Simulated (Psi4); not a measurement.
# BLYP/aug-cc-pVDZ run of CH4P2 (SMILES C=PP)

What is the energy change on altering one bond length of CH4P2 at BLYP/aug-cc-pVDZ? 

Program for the calculation: Psi4 1.11.

2 further runs of the same task are left out: 2 set aside as unsound or not needed.

## Step 1: Starting point

CH4P2: 7 atoms, total charge 0, spin state singlet. As SMILES, `C=PP`. The shape is that of a GFN2-xTB optimisation. This is one conformer, not always the lowest.

Bond lengths: C1–P2 1.668 Å, P2–P3 2.209 Å, C1–H4 1.077 Å, C1–H5 1.079 Å, P3–H6 1.393 Å, P3–H7 1.394 Å. Angles: C1–P2–P3 103.3°, P2–C1–H4 118.9°, P2–C1–H5 125.4°, P2–P3–H6 94.8°, P2–P3–H7 95.0°, H4–C1–H5 115.7°, H6–P3–H7 91.7°.

## Step 2: The energy at BLYP/aug-cc-pVDZ

Contents of job.dat:

```
memory 1.6 GB

molecule {
  C     -1.89242843    -0.05327138    -1.42919987
  P     -1.03562661    -2.27672314     0.63286928
  P      2.44976536    -0.72614616     2.32608278
  H     -3.57470042    -0.33661691    -2.54052890
  H     -0.89401053     1.69311902    -1.76627032
  H      1.44575387     1.67185960     2.74473271
  H      3.50124677     0.02777897     0.03231432
  units au
  symmetry c1
}

set globals {
  basis aug-cc-pVDZ
  puream true
  e_convergence 1e-09
  d_convergence 1e-08
  scf_type pk
  dft_radial_points 99
  dft_spherical_points 590
}

e_tot, wfn = energy("blyp", return_wfn=True)
oeprop(wfn, "MAYER_INDICES", "QUADRUPOLE", "MULLIKEN_CHARGES")
print_variables()
```

Launch:

```console
$ psi4 -i job.dat -o job.out -n 1
```

job.out:

```text
[...]
  Running in c1 symmetry.
[...]
  Nuclear repulsion =  135.614507752665958
[...]
  Multiplicity = 1
[...]
  Nalpha       = 20
  Nbeta        = 20
[...]
    Number of basis functions: 113
[...]
   @RKS iter   1:  -722.57421784817120    1.80913e-01   8.73896e-03 ADIIS/DIIS
[...]
   @RKS iter  13:  -723.14766169832490   -2.27374e-11   7.29693e-09 DIIS
[...]
    Orbital Energies [Eh]
    ---------------------
    Doubly Occupied:
       1A    -76.398612     2A    -76.391289     3A     -9.947450
       4A     -6.320128     5A     -6.313922     6A     -4.546452
       7A     -4.546066     8A     -4.541376     9A     -4.539942
      10A     -4.539644    11A     -4.535051    12A     -0.671125
      13A     -0.587169    14A     -0.482982    15A     -0.397172
      16A     -0.354660    17A     -0.344048    18A     -0.242674
      19A     -0.242095    20A     -0.229087
[...]
  @RKS Final Energy:  -723.14766169832490
   => Energetics <=
    Nuclear Repulsion Energy =            135.6145077526659577
    One-Electron Energy =               -1267.1379638753571726
    Two-Electron Energy =                 461.7015104752982211
    DFT Exchange-Correlation Energy =     -53.3257160509318737
    Empirical Dispersion Energy =           0.0000000000000000
    VV10 Nonlocal Energy =                  0.0000000000000000
    Total Energy =                       -723.1476616983248960
[...]
 Multipole Moments:
 ------------------------------------------------------------------------------------
     Multipole            Electronic (a.u.)      Nuclear  (a.u.)        Total (a.u.)
 ------------------------------------------------------------------------------------
 L = 1.  Multiply by 2.5417464519 to convert [e a0] to [Debye]
 Dipole X            :          0.6297032           -0.7308391           -0.1011359
 Dipole Y            :         -3.6921899            4.1519116            0.4597217
 Dipole Z            :          2.7829076           -3.1450645           -0.3621569
 Magnitude           :                                                    0.5939109
 L = 2.  Multiply by 1.3450342976 to convert [e a0^2] to [Debye ang]
 Quadrupole XX       :       -179.1394358          152.8651091          -26.2743266
 Quadrupole XY       :        -22.6051039           22.3490169           -0.2560870
[...]
  Mulliken Charges: (a.u.)
   Center  Symbol    Alpha    Beta     Spin     Total
       1     C     2.49248  2.49248  0.00000  1.01503
       2     P     7.42584  7.42584  0.00000  0.14832
       3     P     7.84390  7.84390  0.00000 -0.68780
       4     H     0.78669  0.78669  0.00000 -0.57338
       5     H     0.79030  0.79030  0.00000 -0.58059
       6     H     0.32976  0.32976  0.00000  0.34048
       7     H     0.33103  0.33103  0.00000  0.33794
   Total alpha = 20.00000, Total beta = 20.00000, Total charge =  0.00000
  Mayer Bond Indices:
[...]
```

Wall time 27 s (1 thread of Intel Xeon 6975P-C (Granite Rapids), shared host); peak memory 0.73 GiB.

## Step 3: The distorted shape, same level

Contents of ch4p2.xyz:

```xyz
7
CH4P2
C     -1.080700    -0.166846    -0.729538
P     -0.627300    -1.343446     0.361662
P      1.217090    -0.522916     1.257672
H     -1.970920    -0.316786    -1.317628
H     -0.473090     0.895960    -0.934670
H      0.685790     0.746054     1.479212
H      1.773510    -0.123956     0.043862
```

Contents of run_ase.py:

```python
import numpy as np
from ase.calculators.psi4 import Psi4
from ase.io import read

a = read('ch4p2.xyz')
calc = Psi4(atoms=a, method='blyp', basis='aug-cc-pVDZ', memory='1600MB', num_threads=1, charge=0, multiplicity=1, label='psi4-calc')
calc.psi4.set_options({'puream': True, 'e_convergence': 1e-09, 'd_convergence': 1e-08, 'scf_type': 'pk', 'dft_radial_points': 99, 'dft_spherical_points': 590})
a.calc = calc

print(f'energy: {a.get_potential_energy():.6f} eV')
```

Launch:

```console
$ python run_ase.py
```

psi4-calc.dat:

```text
[...]
  Running in c1 symmetry.
[...]
  Nuclear repulsion =  135.012268174426509
[...]
  Multiplicity = 1
[...]
  Nalpha       = 20
  Nbeta        = 20
[...]
    Number of basis functions: 113
[...]
   @RKS iter   1:  -722.60106642518133    1.28966e-01   8.45783e-03 ADIIS/DIIS
[...]
   @RKS iter  13:  -723.13877077408506   -1.65983e-11   8.94890e-09 DIIS
[...]
    Orbital Energies [Eh]
    ---------------------
    Doubly Occupied:
       1A    -76.399819     2A    -76.391829     3A     -9.960686
       4A     -6.321315     5A     -6.314429     6A     -4.547542
       7A     -4.547212     8A     -4.542718     9A     -4.540528
      10A     -4.540136    11A     -4.535505    12A     -0.666496
      13A     -0.584892    14A     -0.475853    15A     -0.381278
      16A     -0.354820    17A     -0.343570    18A     -0.243733
      19A     -0.242726    20A     -0.228567
[...]
  @RKS Final Energy:  -723.13877077408506
   => Energetics <=
    Nuclear Repulsion Energy =            135.0122681744265094
    One-Electron Energy =               -1265.9657443505238916
    Two-Electron Energy =                 461.0893539308851814
    DFT Exchange-Correlation Energy =     -53.2746485288728309
    Empirical Dispersion Energy =           0.0000000000000000
    VV10 Nonlocal Energy =                  0.0000000000000000
    Total Energy =                       -723.1387707740850601
[...]
 Multipole Moments:
 ------------------------------------------------------------------------------------
     Multipole            Electronic (a.u.)      Nuclear  (a.u.)        Total (a.u.)
 ------------------------------------------------------------------------------------
 L = 1.  Multiply by 2.5417464519 to convert [e a0] to [Debye]
 Dipole X            :          0.5571739           -0.6584824           -0.1013085
 Dipole Y            :         -3.8489484            4.2784750            0.4295266
 Dipole Z            :          2.8263075           -3.1694925           -0.3431850
 Magnitude           :                                                    0.5590460
[...]
```

The script printed:

```text
energy: -19677.608241 eV
```

It took 27 s on 1 thread of Intel Xeon 6975P-C (Granite Rapids), shared host; peak memory 0.77 GiB.

## Step 4: Outcome

At BLYP/aug-cc-pVDZ:

| quantity | value |
| --- | --- |
| first shape: total energy | -723.14766 Eh |
| first shape: dipole moment | 1.51 D |
| first shape: HOMO energy | -6.23 eV |
| first shape: LUMO energy | -2.92 eV |
| first shape: HOMO–LUMO gap | 3.32 eV |
| distorted shape: total energy | -723.13877 Eh |
| distorted shape: dipole moment | 1.42 D |
| distorted shape: HOMO energy | -6.22 eV |
| distorted shape: LUMO energy | -2.92 eV |
| distorted shape: HOMO–LUMO gap | 3.30 eV |
| energy change with the C1–H5 bond stretched from 1.079 to 1.241 Å | 0.242 eV |

With the C1–H5 bond stretched from 1.079 to 1.241 Å the energy rises by 0.24 eV (5.6 kcal/mol). The first shape isn't relaxed at this level, so the change isn't measured from a minimum.
